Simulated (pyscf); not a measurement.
Routes from `[Cl][GaH][Cl]` + `[CH2]=[CH2]`

Candidate steps break at most two bonds and form at most two. Each was searched with GFN2-xTB (tblite) first. Single points on ωB97X-D3(BJ)/def2-SVP structures (PySCF, gas phase). Energies: ωB97M-D3(BJ)/def2-TZVP, kcal/mol, from the separated reactants, singlet surface; ΔG‡ with ideal gas, 1 atm, RRHO with modes under 100 cm⁻¹ raised to 100, one conformer, R ln 2 for chiral ones without a mode under 150 cm⁻¹.

| products | type | ΔE‡ | ΔE | ΔG‡ 298 K | ΔG‡ 900 K | ν‡ (cm⁻¹) |
|---|---|---|---|---|---|---|
| H₃C–CH₂–Ga(Cl)–Cl | addition across a multiple bond or ene-type step | 16.6 | -33.1 | 28.7 | 51.4 | 833i |
| H₂C=CH–Ga(Cl)–Cl + H₂ | four-centre exchange | 44.7 | +4.9 | 53.5 | 74.2 | 1550i |

Row 1: On the reactant side the descent ends in a bound adduct (not fully relaxed), 13.0 kcal/mol under the separated species and 25.7 kcal/mol under the saddle at ωB97X-D3(BJ)/def2-TZVP. On the product side the descent ends in a less stable conformation of the product (not checked to be a minimum, probably near-eclipsed about C–C), 3.7 kcal/mol over the lowest minimum found and 46.1 kcal/mol under the saddle at ωB97X-D3(BJ)/def2-TZVP. Row 2: On the reactant side the descent ends in a bound adduct (not fully relaxed), 13.0 kcal/mol under the separated species and 54.9 kcal/mol under the saddle at ωB97X-D3(BJ)/def2-TZVP. 

Plain bond fissions and candidates not yet searched are not listed, and one of them may be faster. Each barrier is that of the saddle found; lower ones may exist. Elements up to Kr have no core potential and no relativistic terms here.
